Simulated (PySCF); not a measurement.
**Al–NH2, singlet: reading a ladder of total energies**

Geometry: a point of a breathe scan, not a stationary point.

```xyz
4

Al    0.0000    0.0000    0.7811
N     0.0000    0.0000   -1.2323
H     0.0000    0.9217   -1.8931
H     0.0000   -0.9217   -1.8931
```

Basis 6-31G; PySCF 2.14.0. Only valence electrons are correlated (noble-gas cores frozen), which leaves 10 electrons in 20 orbitals. Prefix R: restricted or restricted open-shell reference.

Full CI isn't at hand for all of this; RCCSDT(Q) serves as the reference, and is uncertain by about the last step of the cluster series.

| level | total energy (hartree) |
| --- | --- |
| RHF | -297.467512 |
| RMP2 | -297.619845 |
| RCCSD | -297.639841 |
| RCCSD(T) | -297.644084 |
| RCCSDT | -297.644447 |
| RCCSDT(Q) | -297.645188 |

Task: What is the correlation energy at RCCSDT(Q), and what share of it do RMP2 and RCCSD recover?

Result: E(corr) = -297.645188 − (-297.467512) = -0.177676 hartree = -4.835 eV. RMP2: -0.152333 / -0.177676 = 85.74 %. RCCSD: -0.172329 / -0.177676 = 96.99 %.

Task: By how many kcal/mol does RCCSD(T) miss RCCSDT(Q) (1 hartree = 627.509 kcal/mol), and which steps make up the rest?

Result: -297.644084 − (-297.645188) = 0.001104 hartree = 0.69 kcal/mol. Steps: RCCSDT − RCCSD(T) = -0.23, RCCSDT(Q) − RCCSDT = -0.46 kcal/mol. That is within 1 kcal/mol of the reference in this basis, which itself misses far more of the correlation at the basis-set limit.

Timing: 11 timed runs behind this (inputs of 4 atoms) needed 0.31 to 12 s of wall time each (median 1.3 s), on one thread of Arm Neoverse V1. Among them: CCSD(T)/6-31G, 0.31 s; CCSDT(Q)/6-31G, 4.4 s. This isn't a like-for-like benchmark. The hosts were shared, so the times are rough.
